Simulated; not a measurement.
Input (r2SCAN/def2-TZVPD):

Input:
```yaml
crystal:
  periodic: [false, false, false]
  atoms:
    - {symbol: C, position_ang: [-0.00000000, -0.00000000, -0.59839493]}
    - {symbol: C, position_ang: [0.00000000, 0.00000000, 0.59839493]}
    - {symbol: H, position_ang: [0.00000000, 0.00000000, 1.66106699]}
    - {symbol: H, position_ang: [-0.00000000, -0.00000000, -1.66106699]}
basis:
  gaussian:
    orbitals: def2-TZVPD
hamiltonian:
  xc: {name: r2SCAN}
magnetization: {spin_polarized: true, initial_magnetization: 2}
```

Output:

```
Functional definition: r2SCAN
integrals: 0.01 GiB planned
450 factors; their error is unknown
mean field: 0.24 GiB planned
mean field evaluation 1: about -2092.8436 eV, gradient 3.0e1 eV
mean field evaluation 2: about -2087.4781 eV, gradient 3.8e1 eV
mean field evaluation 4: about -2098.1002 eV, gradient 2.0e0 eV
mean field evaluation 8: about -2098.1274 eV, gradient 4.5e-2 eV
mean field evaluation 16: about -2098.1046 eV, gradient 5.9e-5 eV
mean field evaluation 32: about -2097.2400 eV, gradient 2.2e-3 eV
mean field -2098.10459935 eV, -77.1039218798 hartree, gradient 4.8e-5 eV, S^2 2.011152; 3 other end points of the search recorded, 0 dependent functions left out
reference -2098.10461031 eV, -77.1039222826 hartree; 8, 6 occupied and 84, 86 virtual orbitals, 450 factors
Total energy: -2098.10461031 eV, -77.1039222826 hartree
```
